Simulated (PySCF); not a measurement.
# Proton affinity (−ΔH): calculation against experiment

These are calculated values, ωB97X-D3(BJ)/def2-TZVP in PySCF (grid level 2) at geometries from PBE0-D3(BJ)/def2-SVP. Thermal corrections: PBE0-D3(BJ)/def2-SVP frequencies, unscaled, ideal gas at 298.15 K and 1 bar, quasi-RRHO entropy.

```jsonl
{"molecule": "hydrogen fluoride, F (HF)", "computed / kJ/mol": "493", "measured / kJ/mol": "484", "difference": "9"}
{"molecule": "sulfuric acid, O=S(=O)(O)O (H2O4S)", "computed / kJ/mol": "724", "measured / kJ/mol": "699", "difference": "25"}
{"molecule": "2,2,2-trifluoroethanol, OCC(F)(F)F (C2H3F3O)", "computed / kJ/mol": "709", "measured / kJ/mol": "700", "difference": "9"}
{"molecule": "1,3-butadiyne, C#CC#C (C4H2)", "computed / kJ/mol": "750", "measured / kJ/mol": "737", "difference": "12"}
{"molecule": "CCC=O (C3H6O)", "computed / kJ/mol": "799", "measured / kJ/mol": "786", "difference": "13"}
{"molecule": "c1ccoc1 (C4H4O)", "computed / kJ/mol": "834", "measured / kJ/mol": "803", "difference": "30"}
{"molecule": "ethylene carbonate, O=C1OCCO1 (C3H4O3)", "computed / kJ/mol": "826", "measured / kJ/mol": "814", "difference": "12"}
{"molecule": "methoxyethene, C=COC (C3H6O)", "computed / kJ/mol": "865", "measured / kJ/mol": "859", "difference": "6"}
{"molecule": "pyrrole, c1cc[nH]c1 (C4H5N)", "computed / kJ/mol": "889", "measured / kJ/mol": "875", "difference": "14"}
{"molecule": "c1c[nH]cn1 (C3H4N2)", "computed / kJ/mol": "959", "measured / kJ/mol": "943", "difference": "16"}
{"molecule": "pyrrolidine, C1CCNC1 (C4H9N)", "computed / kJ/mol": "959", "measured / kJ/mol": "948", "difference": "11"}
```

Measured values: NIST Chemistry WebBook, evaluated or the median of agreeing entries. Evaluated proton affinities, basicities and acidities carry uncertainties of about 8 kJ/mol, some more. Mean signed difference 14.2 kJ/mol, mean absolute 14.2 kJ/mol, over these rows.

furan: the gap is larger than usual, and may come from another state, site, conformer or species, from the functional or basis, or from an outlying measurement.

Question: What do calculation and experiment give for `CSCC#N` (C3H5NS)?

Answer: Computed 800 kJ/mol, measured 785 kJ/mol.

Differences come from unrounded values, so a last digit can differ from that of the printed terms.

Timing: 12 timed runs behind this (inputs of 2 to 14 atoms) took 2.9 s to 15 min of wall time each (median 6.7 min), on one thread of various AMD EPYC, Arm Neoverse and Intel Xeon processors. The hosts were shared with other jobs, which can slow a run.
